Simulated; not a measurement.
# CH2NO: vertical and adiabatic energies of changing the electron count from a Python script

A script is to give vertical and adiabatic energies of changing the electron count; the system is CH2NO.

Computed with an electronic-structure code through its Python package. Level of theory: r2SCAN+D3(BJ)/def2-SVP.

## Step 1: The system

Bond lengths: C1–N2 1.292 Å, N2–O3 1.375 Å, C1–H4 1.083 Å, C1–H5 1.081 Å. Angles: C1–N2–O3 120.5°, N2–C1–H4 120.6°, N2–C1–H5 119.8°, H4–C1–H5 119.5°.

The script holds or builds the structure itself.

## Step 2: The code

Input file adiabatic.py:

```python
"""Vertical and adiabatic ionisation of CH2NO."""

import itertools

import dft
from ase.data import atomic_numbers, covalent_radii
import numpy as np

BASIS = "def2-SVP"
XC = "r2scan"
DISPERSION = "d3bj"
NET_CHARGE = 1

molecule = (
    dft.Crystal.molecule()
    .atom("C", [-0.4885, 0.0089, 0.0958])
    .atom("N", [0.6909, -0.4977, 0.2424])
    .atom("O", [1.7714, 0.0481, -0.4099])
    .atom("H", [-0.6435, 0.87, -0.5423])
    .atom("H", [-1.3304, -0.4293, 0.614])
)

job = (
    molecule.calculation()
    .basis(gaussian=BASIS)
    .functional(XC, dispersion=DISPERSION)
    .spin("collinear", total=1)  # spin-polarised run
)
symbols = [site.symbol for site in molecule.cartesian_sites]
start = np.array([site.position_ang for site in molecule.cartesian_sites], dtype=float)
r = job.relax(force_tolerance=0.01).run(threads=1, pin="off").report
end = np.array(r["positions_ang"])

minimum = dft.Crystal.molecule()
for symbol, place in zip(symbols, end):
    minimum = minimum.atom(symbol, place.tolist())
ion = (
    minimum.calculation()
    .basis(gaussian=BASIS)
    .functional(XC, dispersion=DISPERSION)
    .charge(NET_CHARGE)
)
vertical = ion.run(threads=1, pin="off").report
settled = ion.relax(force_tolerance=0.01, max_steps=80).run(threads=1, pin="off").report
print(f"vertical ionisation energy   {vertical['free_energy_ev'] - r['free_energy_ev']:.3f} eV")
print(f"adiabatic, no zero point     {settled['free_energy_ev'] - r['free_energy_ev']:.3f} eV")
print(f"relaxation energy of the ion {vertical['free_energy_ev'] - settled['free_energy_ev']:.3f} eV")
ionised = np.array(settled["positions_ang"])
# pairs closer than 1.2 times the sum of covalent radii, before or after
radius = [covalent_radii[atomic_numbers[s]] for s in symbols]
span = lambda where, i, j: np.linalg.norm(where[i] - where[j])
bonded = [(i, j) for i, j in itertools.combinations(range(len(symbols)), 2) if min(span(end, i, j), span(ionised, i, j)) < 1.2 * (radius[i] + radius[j])]
print("pair        before    after (A)")
for i, j in bonded:
    print(f"{symbols[i]}{i}-{symbols[j]}{j}".ljust(10), f"{span(end, i, j):8.4f} {span(ionised, i, j):8.4f}")
for first, second in list(itertools.combinations(bonded, 2)):
    shared = set(first) & set(second)
    if shared and symbols[(j := shared.pop())] != "H":
        i, k = sorted((set(first) | set(second)) - {j})
        u, v = ionised[i] - ionised[j], ionised[k] - ionised[j]
        angle = np.degrees(np.arccos(np.clip(u @ v / np.linalg.norm(u) / np.linalg.norm(v), -1, 1)))
        print(f"final angle {symbols[i]}{i}-{symbols[j]}{j}-{symbols[k]}{k}: {angle:.2f} deg")
```

## Step 3: What the engine is handed

The engine receives this input (first run):

```yaml
crystal:
  periodic: [false, false, false]
  atoms:
    - { symbol: C, position_ang: [-0.4885, 0.0089, 0.0958] }
    - { symbol: "N", position_ang: [0.6909, -0.4977, 0.2424] }
    - { symbol: O, position_ang: [1.7714, 0.0481, -0.4099] }
    - { symbol: H, position_ang: [-0.6435, 0.87, -0.5423] }
    - { symbol: H, position_ang: [-1.3304, -0.4293, 0.614] }
basis:
  gaussian:
    orbitals: def2-SVP
hamiltonian:
  xc: r2scan
  dispersion: d3bj
magnetization:
  spin_polarized: true
  initial_magnetization: 1.0
relax:
  f_tol: 0.01
```

## Step 4: Running it

Command:

```bash
python adiabatic.py
```

What it wrote:

```text
DeckWarning: the engine holds no damping parameters fitted to this dispersion correction and functional, so the run takes those fitted to r2scan beside the three-body term, which d3bj leaves out (hamiltonian.dispersion, under Limitations)
vertical ionisation energy   10.322 eV
adiabatic, no zero point     8.975 eV
relaxation energy of the ion 1.347 eV
pair        before    after (A)
C0-N1        1.2841   1.2419
C0-H3        1.0986   1.1078
C0-H4        1.0905   1.1078
N1-O2        1.2113   1.1365
final angle N1-C0-H3: 118.27 deg
final angle N1-C0-H4: 118.27 deg
final angle C0-N1-O2: 180.00 deg
final angle H3-C0-H4: 123.46 deg
```

(Warnings from the package without file and line.)

It took 68 s on 1 thread of Arm Neoverse N1, shared host; peak memory 0.24 GiB.

## Step 5: Inputs of later runs

The engine's inputs for the other runs:

Run 2, against run 1:

```diff
@@ -4,5 +4,5 @@
-    - { symbol: C, position_ang: [-0.4885, 0.0089, 0.0958] }
-    - { symbol: "N", position_ang: [0.6909, -0.4977, 0.2424] }
-    - { symbol: O, position_ang: [1.7714, 0.0481, -0.4099] }
-    - { symbol: H, position_ang: [-0.6435, 0.87, -0.5423] }
-    - { symbol: H, position_ang: [-1.3304, -0.4293, 0.614] }
+    - { symbol: C, position_ang: [-0.497141910445544, 0.04253590640032555, 0.07127682020729824] }
+    - { symbol: "N", position_ang: [0.709643315506976, -0.38834637460375643, 0.15421363818372952] }
+    - { symbol: O, position_ang: [1.7855168971219293, -0.0825079379662995, -0.3107536161584339] }
+    - { symbol: H, position_ang: [-0.7352061569906658, 0.9114785619677263, -0.5573558465862015] }
+    - { symbol: H, position_ang: [-1.2629121451926955, -0.4831601557979957, 0.6426190043536079] }
@@ -15,5 +15 @@
-magnetization:
-  spin_polarized: true
-  initial_magnetization: 1.0
-relax:
-  f_tol: 0.01
+total_charge: 1.0
```

Run 3, against run 1:

```diff
@@ -4,5 +4,5 @@
-    - { symbol: C, position_ang: [-0.4885, 0.0089, 0.0958] }
-    - { symbol: "N", position_ang: [0.6909, -0.4977, 0.2424] }
-    - { symbol: O, position_ang: [1.7714, 0.0481, -0.4099] }
-    - { symbol: H, position_ang: [-0.6435, 0.87, -0.5423] }
-    - { symbol: H, position_ang: [-1.3304, -0.4293, 0.614] }
+    - { symbol: C, position_ang: [-0.497141910445544, 0.04253590640032555, 0.07127682020729824] }
+    - { symbol: "N", position_ang: [0.709643315506976, -0.38834637460375643, 0.15421363818372952] }
+    - { symbol: O, position_ang: [1.7855168971219293, -0.0825079379662995, -0.3107536161584339] }
+    - { symbol: H, position_ang: [-0.7352061569906658, 0.9114785619677263, -0.5573558465862015] }
+    - { symbol: H, position_ang: [-1.2629121451926955, -0.4831601557979957, 0.6426190043536079] }
@@ -15,3 +15 @@
-magnetization:
-  spin_polarized: true
-  initial_magnetization: 1.0
+total_charge: 1.0
@@ -19,0 +18 @@
+  max_steps: 80
```

## Step 6: The runs side by side

From the records of these 3 runs:

| run | kind of run | system | unpaired or total moment | energy (eV) | <S²> | SCF cycles in all | CPU time (s) |
| --- | --- | --- | --- | --- | --- | --- | --- |
| 1 | relaxation | CH2NO | 1 | -4597.7985 | 0.76 | 103 | 43 |
| 2 | single point | CH2NO, charge +1 | not set | -4587.4767 | 0.00 | 21 | 2.7 |
| 3 | relaxation | CH2NO, charge +1 | not set | -4588.8238 | 0.00 | 82 | 22 |

Totals carry meaning only in balanced differences at one level of theory.

## Step 7: How the relaxation of run 1 went

The steps of the relaxation:

```
step  E - E(step 1) (eV)  largest force component (eV/Å)
   1              0.0000                          3.7744
   2             -0.3662                          2.7340
   3             -0.3698                          6.8215
   4             -0.5852                          2.1935
   5             -0.6332                          0.4380
   6             -0.6414                          0.1073
   7             -0.6423                          0.0395
   8             -0.6423                          0.0013
```

Step 1 is the start.


Before: Bond lengths: C1–N2 1.292 Å, N2–O3 1.375 Å, C1–H4 1.083 Å, C1–H5 1.081 Å. Angles: C1–N2–O3 120.5°, N2–C1–H4 120.6°, N2–C1–H5 119.8°, H4–C1–H5 119.5°.

After: Bond lengths: C1–N2 1.284 Å, N2–O3 1.211 Å, C1–H4 1.099 Å, C1–H5 1.091 Å. Angles: C1–N2–O3 136.5°, N2–C1–H4 120.4°, N2–C1–H5 117.7°, H4–C1–H5 121.9°.

## Step 8: How the relaxation of run 3 went

Step by step:

| step | E - E(step 1) (eV) | largest force component (eV/Å) |
| --- | --- | --- |
| 1 | 0.0000 | 5.2959 |
| 2 | -0.5802 | 3.8549 |
| 3 | -1.2071 | 3.4985 |
| 4 | -1.3434 | 0.7751 |
| 5 | -1.3466 | 0.1619 |
| 6 | -1.3471 | 0.0322 |
| 7 | -1.3471 | 0.0055 |

Step 1 is the start.

Before: Bond lengths: C1–N2 1.284 Å, N2–O3 1.211 Å, C1–H4 1.099 Å, C1–H5 1.091 Å. Angles: C1–N2–O3 136.5°, N2–C1–H4 120.4°, N2–C1–H5 117.7°, H4–C1–H5 121.9°.

After: Bond lengths: C1–N2 1.242 Å, N2–O3 1.137 Å, C1–H4 1.108 Å, C1–H5 1.108 Å. Angles: C1–N2–O3 180.0°, N2–C1–H4 118.3°, N2–C1–H5 118.3°, H4–C1–H5 123.5°.

## Step 9: Outcome

| quantity | value |
| --- | --- |
| vertical ionisation energy | 10.322 eV |
| adiabatic ionisation energy, no zero point | 8.975 eV |
| runs compared | 3 |

**Reading.** The ionisation energy is a difference of two total energies at the neutral geometry; letting the ion relax lowers it by 1.35 eV. Run 1: The relaxation took 7 moves; the largest shift is 0.165 Å, of atom 3 (O). Run 3: The relaxation took 6 moves; the largest shift is 0.325 Å, of atom 2 (N). Caveats:
- The energies are electronic: no zero-point or thermal terms, and the basis set is short of its limit. The product may relax into another structure.
- The species is open-shell (spin multiplicity 2).
- The spin of the ions was assumed; an unrestricted or higher-spin state can lie lower by tenths of an eV.
- A dispersion term here runs with damping parameters fitted for another variant or functional.
